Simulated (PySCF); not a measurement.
An unknown is described by computed data only.

Formula: C4H11N.

| Item | Value |
| --- | --- |
| Dipole | 1.40 D [CAM-B3LYP/def2-SVPD] |
| Triplet | lowest triplet excitation (Tamm–Dancoff): 6.03 eV [TDA CAM-B3LYP/def2-SVPD] |
| XPS | C1s 290.3, C1s 290.5, C1s 290.5, C1s 291.2, N1s 404.8 eV [ΔSCF SCAN, pcX-2 on the ionised atom, pcseg-1 elsewhere, spin-free X2C] |
| Polarisability | 59.8 au [CAM-B3LYP/def2-SVPD] |
| Rotational structure | rotational constants A, B, C: 12.251, 2.327, 2.158 GHz [GFN2-xTB] |
| UV, first state | lowest singlet excitation: 6.34 eV (196 nm, f = 0.028) [TDDFT CAM-B3LYP/def2-SVPD] |

The electronic properties come from PySCF, for the isolated species, density fitting. Levels stand in brackets. One conformer (not necessarily the lowest) at the GFN2-xTB geometry, without solvent, vibrations or thermal averaging.

Task: Give a SMILES that accounts for the data.

Result: Numbering: `[CH3:1][CH2:2][CH2:3][CH2:4][NH2:5]`. Its formula, C4H11N, gives 0 degrees of unsaturation, so no ring and no π bond. The core levels belong to: C1s 290.3 eV, chain CH2 carbon [C3]; C1s 290.5 eV, chain CH2 carbon [C2]; C1s 290.5 eV, methyl carbon [C1]; C1s 291.2 eV, sp3 carbon bound to nitrogen [C4]; N1s 404.8 eV, primary amine nitrogen [N5]. The optimised geometry has point group C1 and is an asymmetric top. Structure: `CCCCN`. Computed isomers that give other values at the same levels: `CCN(C)C` (core binding energies: C1s 290.4, C1s 291.1, C1s 291.1 (×2), N1s 404.5 eV); `CCCNC` (rotational constant A: 18.752 GHz; this holds for the one conformer computed); `CCNCC` (rotational constant A: 17.641 GHz; this holds for the one conformer computed). The assignments are read from this structure; whether some other isomer fits the data as well wasn't checked.

Shape of the structure used: `[CH3:1][CH2:2][CH2:3][CH2:4][NH2:5]`: C1–C2–C3–C4 177°, C2–C3–C4–N5 66°, H–N5–C4–C3 -63°, H–N5–C4–C3 56°.

Timing: 5 timed runs behind this (inputs of 16 atoms) took 12 to 71 s of wall time each (median 23 s), on one thread (processor not recorded). For example: TDDFT CAM-B3LYP/def2-SVPD, 23 s.
